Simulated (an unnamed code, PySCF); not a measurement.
Wanted: the gas-phase enthalpy of formation of COC(C)(F)F at 298 K. Reaction (SMILES): COC(C)(F)F + 3 C (CH4) + O (H2O) → CC (C2H6) [ethane] + 2 CF (CH3F) [fluoromethane] + 2 CO (CH4O) [methanol]; bond separation energy.

Structures are relaxed separately at B3LYP-D3(BJ)/def2-TZVP in the unnamed code, one conformer each, not searched for the lowest. Cores are frozen in the correlated levels unless marked. Open shells are spin-unrestricted. No spin-orbit coupling. Non-relativistic. CBS(X,Y): correlation extrapolated as X^-3; Hartree-Fock from the larger set. The bracket is a focal-point correction in the basis named. Thermal terms are rigid-rotor harmonic-oscillator values from B3LYP-D3(BJ) frequencies (unnamed code or PySCF) at 298.15 K and 1 atm. 1 Eh = 627.5095 kcal/mol. PBE is always shown; the other two functionals were drawn at random. The atomisation route leaves out scalar relativity and anharmonic zero-point terms, the atoms' spin-orbit terms, and in the frozen-core level the core correlation. Atomic data: G2/97 table in ASE.

Tabulated enthalpies of formation of the partners: C (CH4) -17.8 kcal/mol, ATcT 1.112; CC (C2H6) -20.0 kcal/mol, ATcT 1.112; CF (CH3F) -56.5 kcal/mol, ATcT 1.112; CO (CH4O) -48.0 kcal/mol, ATcT 1.112; O (H2O) -57.8 kcal/mol, ATcT 1.112.

```csv
level,computed ΔH of the reaction (kcal/mol),ΔHf by atomisation and measured atoms (kcal/mol)
PBE/def2-TZVPD (unnamed code),43.4,-191.8
B3LYP-D3(BJ)/def2-TZVPD (unnamed code + dftd3),43.0,-161.2
wB97X-V/def2-TZVPD (unnamed code),45.7,-166.9
"RI-MP2/CBS(cc-pVTZ,cc-pVQZ)+[CCSD(T)-MP2]/cc-pVTZ (unnamed code)",46.8,-165.9
```

Derive ΔHf from the reaction at each level, and compare how far the levels part by the two routes.


The partners sum to -117.8 kcal/mol (products minus other reactants), so ΔHf = (-117.8 - ΔH):
- PBE/def2-TZVPD: -161.2
- B3LYP-D3(BJ)/def2-TZVPD: -160.8
- wB97X-V/def2-TZVPD: -163.5
- RI-MP2/CBS(cc-pVTZ,cc-pVQZ)+[CCSD(T)-MP2]/cc-pVTZ: -164.6
All levels span 3.8 kcal/mol by the reaction and 30.6 by atomisation; without PBE they span 3.8 and 5.7. The target has no sound value in the tables used.
